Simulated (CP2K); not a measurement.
# CH3AlO (SMILES [CH3][Al]=[O]) at PM6

What is the vertical electron affinity of CH3AlO at PM6? 

The results are computed with CP2K 2026.2.

4 further runs of the same task are left out: 4 set aside as unsound or not needed.

### 1 Starting point

CH3AlO has 6 atoms, charge 0, and is taken as a singlet. As SMILES, `[CH3][Al]=[O]`. The shape is that of a PBE0-D4/def2-TZVP optimisation.

Bond lengths: C1–Al2 1.935 Å, Al2–O3 1.596 Å, C1–H4 1.092 Å, C1–H5 1.092 Å, C1–H6 1.092 Å. Angles: C1–Al2–O3 180.0°, Al2–C1–H4 110.5°, Al2–C1–H5 110.5°, Al2–C1–H6 110.5°, H4–C1–H5 108.4°, H4–C1–H6 108.4°, H5–C1–H6 108.4°.

### 2 The energy at PM6

mol.inp

```
&GLOBAL
  PROJECT mol
  RUN_TYPE ENERGY
  PRINT_LEVEL MEDIUM
&END

&FORCE_EVAL
  METHOD QS
  &DFT
    CHARGE 0
    MULTIPLICITY 1
    &QS
      METHOD PM6
      EPS_DEFAULT 1.0E-10
      &SE
        &COULOMB
          CUTOFF [angstrom] 50
          RC_RANGE [angstrom] 0
        &END
        &EXCHANGE
          CUTOFF [angstrom] 50
          RC_RANGE [angstrom] 0
        &END
      &END
    &END
    # isolated system
    &POISSON
      PERIODIC NONE
      POISSON_SOLVER ANALYTIC
    &END
    # SCF settings
    &SCF
      SCF_GUESS ATOMIC
      EPS_SCF 1.0E-06
      MAX_SCF 150
      ADDED_MOS 8
      &DIAGONALIZATION
        ALGORITHM STANDARD
      &END
      &MIXING
        METHOD DIRECT_P_MIXING
        ALPHA 0.4
      &END
    &END
    # extra output
    &PRINT
      &MOMENTS
        PERIODIC F
        REFERENCE COM
        MAX_MOMENT 1
      &END
      &MO ON
        ENERGIES T
        OCCUPATION_NUMBERS T
        NDIGITS 6
        &EACH
          QS_SCF 0
        &END
        ADD_LAST NUMERIC
      &END
      &HIRSHFELD OFF
      &END
    &END
  &END
  &SUBSYS
    &CELL
      ABC [angstrom] 19 19.4 18.6
      PERIODIC NONE
    &END
    &COORD
      C     -0.412500     0.498200    -0.315400
      Al     0.696700    -0.841400     0.532500
      O      1.611700    -1.946300     1.232100
      H      0.065200     1.479100    -0.263900
      H     -1.383600     0.560900     0.180800
      H     -0.577400     0.249400    -1.366100
    &END
    &TOPOLOGY
      &CENTER_COORDINATES
      &END
    &END
  &END
&END
```

On the command line:

```
OMP_NUM_THREADS=1 cp2k.psmp -i mol.inp -o mol.out
```

Log:

```text
CP2K| version string:                                       CP2K version 2026.2
[...]
 GLOBAL| Method name                                                        CP2K
[...]
 GLOBAL| Run type                                                         ENERGY
[...]
                             - Atoms:                                          6
[...]
                             - Spherical basis functions:                     20
[...]
 Number of electrons:                                                         16
[...]
     1 P_Mix/Diag. 0.40E+00    0.0     0.77413290       -14.5623931978 -1.46E+01
[...]
    15 DIIS/Diag.  0.48E-06    0.0     0.00000093       -18.6007556241 -2.74E-11
  *** SCF run converged in    15 steps ***
  Core-core repulsion energy [eV]:                            546.36719029061544
  Core Hamiltonian energy [eV]:                              -858.04715212732913
  Two-electron integral energy [eV]:                         -388.94467894705230
  Electronic energy [eV]:                                   -1052.51949160085542
  Total energy [eV]:                                         -506.15230131023981
  Atomic reference energy [eV]:                               504.34999217920443
  Heat of formation [kcal/mol]:                               -41.56223921707832
[...]
 SE_DIPOLE| Moment [Debye]          3.01599624      -3.64156799       2.30582908
 SE_DIPOLE| Derivative [a.u.]       0.00000000       0.00000000       0.00000000
 ENERGY| Total FORCE_EVAL ( QS ) energy [hartree]            -18.600755624131470
[...]
```

Wall time 1.1 s (1 thread of Intel Xeon Platinum 8259CL at 2.50GHz (Skylake/Cascade Lake), shared host); peak memory 0.22 GiB.

### 3 The doublet anion, same level

molecule.inp

```
&GLOBAL
   PROJECT_NAME molecule
   RUN_TYPE ENERGY
   PRINT_LEVEL MEDIUM
&END

&FORCE_EVAL
   METHOD QS
   &DFT
      CHARGE -1
      MULTIPLICITY 2
      UKS T
      # Quickstep
      &QS
         METHOD PM6
         EPS_DEFAULT 1.0E-10
         &SE
            &COULOMB
               CUTOFF [angstrom] 50
               RC_RANGE [angstrom] 0
            &END
            &EXCHANGE
               CUTOFF [angstrom] 50
               RC_RANGE [angstrom] 0
            &END
         &END
      &END
      &POISSON
         PERIODIC NONE
         POISSON_SOLVER ANALYTIC
      &END
      # SCF settings
      &SCF
         SCF_GUESS ATOMIC
         EPS_SCF 1.0E-06
         MAX_SCF 150
         ADDED_MOS 8
         &DIAGONALIZATION
            ALGORITHM STANDARD
         &END
         &MIXING
            METHOD DIRECT_P_MIXING
            ALPHA 0.4
         &END
      &END
      # extra output
      &PRINT
         &MOMENTS
            PERIODIC F
            REFERENCE COM
            MAX_MOMENT 1
         &END
         &MO ON
            ENERGIES T
            OCCUPATION_NUMBERS T
            NDIGITS 6
            &EACH
               QS_SCF 0
            &END
            ADD_LAST NUMERIC
         &END
         &HIRSHFELD OFF
         &END
      &END
   &END
   &SUBSYS
      &CELL
         ABC 19 19.4 18.6
         PERIODIC NONE
      &END
      &COORD
         C     -0.412500     0.498200    -0.315400
         Al     0.696700    -0.841400     0.532500
         O      1.611700    -1.946300     1.232100
         H      0.065200     1.479100    -0.263900
         H     -1.383600     0.560900     0.180800
         H     -0.577400     0.249400    -1.366100
      &END
      &TOPOLOGY
         &CENTER_COORDINATES
         &END
      &END
   &END
&END
```

On the command line:

```
OMP_NUM_THREADS=1 cp2k.psmp -i molecule.inp -o molecule.out
```

Log:

```text
CP2K| version string:                                       CP2K version 2026.2
[...]
 GLOBAL| Method name                                                        CP2K
[...]
 GLOBAL| Run type                                                         ENERGY
[...]
                             - Atoms:                                          6
[...]
                             - Spherical basis functions:                     20
[...]
 Number of electrons:                                                          9
[...]
     1 P_Mix/Diag. 0.40E+00    0.0     0.40381443       -13.4763934259 -1.35E+01
[...]
    32 DIIS/Diag.  0.21E-06    0.0     0.00000031       -18.5456695604 -3.24E-12
  *** SCF run converged in    32 steps ***
  Core-core repulsion energy [eV]:                            546.36719029061544
  Core Hamiltonian energy [eV]:                              -878.51919783013420
  Two-electron integral energy [eV]:                         -345.00265148860177
  Electronic energy [eV]:                                   -1051.02052357443517
  Total energy [eV]:                                         -504.65333328381968
  Atomic reference energy [eV]:                               504.34999217920443
  Heat of formation [kcal/mol]:                                -6.99521260659121
[...]
 SE_DIPOLE| Moment [Debye]          3.22931265      -3.96030138       2.52141423
 SE_DIPOLE| Derivative [a.u.]       0.00000000       0.00000000       0.00000000
 ENERGY| Total FORCE_EVAL ( QS ) energy [hartree]            -18.545669560360444
[...]
```

It took 1.4 s on 1 thread of Intel Xeon Platinum 8259CL at 2.50GHz (Skylake/Cascade Lake), shared host; peak memory 0.22 GiB.

### 4 Summary of results

Level: PM6.

```
                                         quantity           value
                     singlet CH3AlO: total energy    -18.60076 Eh
                    singlet CH3AlO: dipole moment          5.26 D
                      singlet CH3AlO: HOMO energy       -10.39 eV
                      singlet CH3AlO: LUMO energy         1.90 eV
                    singlet CH3AlO: HOMO–LUMO gap        12.29 eV
                singlet CH3AlO: heat of formation  -41.6 kcal/mol
                      doublet anion: total energy    -18.54567 Eh
doublet anion: HOMO energy (highest over α and β)         1.13 eV
 doublet anion: LUMO energy (lowest over α and β)         7.35 eV
                 doublet anion: heat of formation   -7.0 kcal/mol
vertical electron affinity (to the doublet anion)       -1.499 eV
```

What this shows: The anion lies 1.50 eV (145 kJ/mol) above the neutral: the electron isn't bound at this level. The HOMO (doublet anion) lies at positive energy, 1.13 eV: the electron is unbound at this level or held by a compact basis; values depend on the basis.
